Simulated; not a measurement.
Reaction: H4BNO2 (SMILES B(N)(O)O) → H2BO2 (SMILES O[B]O, doublet) + NH2 (SMILES [NH2], doublet) (the B-N bond breaks)
Each species at its own B3LYP-D3(BJ)/def2-TZVP minimum, one conformer.

Total energies in hartree. Open shells are spin-unrestricted; no spin-orbit coupling. Correlated methods leave the cores frozen. No relativity.

```tsv
species	HF/cc-pVTZ	CCSD(T)/cc-pVTZ	HF/cc-pVQZ	CCSD(T)/cc-pVQZ	CCSD(T)/cc-pVDZ	CCSDT(Q)/cc-pVDZ
1: H4BNO2 (SMILES NB(O)O)	-231.44137	-232.27873	-231.46019	-232.35434	-232.02433	-232.02652
2: H2BO2 (SMILES [B](O)O, doublet)	-175.68559	-176.27020	-175.69995	-176.32621	-176.08418	-176.08598
3: NH2 (SMILES [NH2], doublet)	-55.58579	-55.79359	-55.59045	-55.81078	-55.73272	-55.73328
```

### Question
Work out the bond dissociation energy (enthalpy at 298 K, B3LYP-D3(BJ) rigid-rotor harmonic-oscillator terms) in kcal/mol: take Hartree-Fock from cc-pVQZ, extrapolate the CCSD(T) correlation energy as X^-3 (X = 3, 4), and add CCSDT(Q) - CCSD(T) in cc-pVDZ. The further terms named in the bracket sum to -0.00863 hartree. 1 hartree = 627.51 kcal/mol.

### Answer

Species 1: correlation (64·(-0.89415) - 27·(-0.83736))/37 = -0.93559; step -0.00219; E1 = -231.46019 + (-0.93559) + (-0.00219) = -232.39797
Species 2: correlation (64·(-0.62626) - 27·(-0.58461))/37 = -0.65665; step -0.00180; E2 = -175.69995 + (-0.65665) + (-0.00180) = -176.35840
Species 3: correlation (64·(-0.22033) - 27·(-0.20780))/37 = -0.22947; step -0.00056; E3 = -55.59045 + (-0.22947) + (-0.00056) = -55.82048
-1·E1 +1·E2 +1·E3 -0.00863 = 0.21046 hartree = 132.1 kcal/mol.
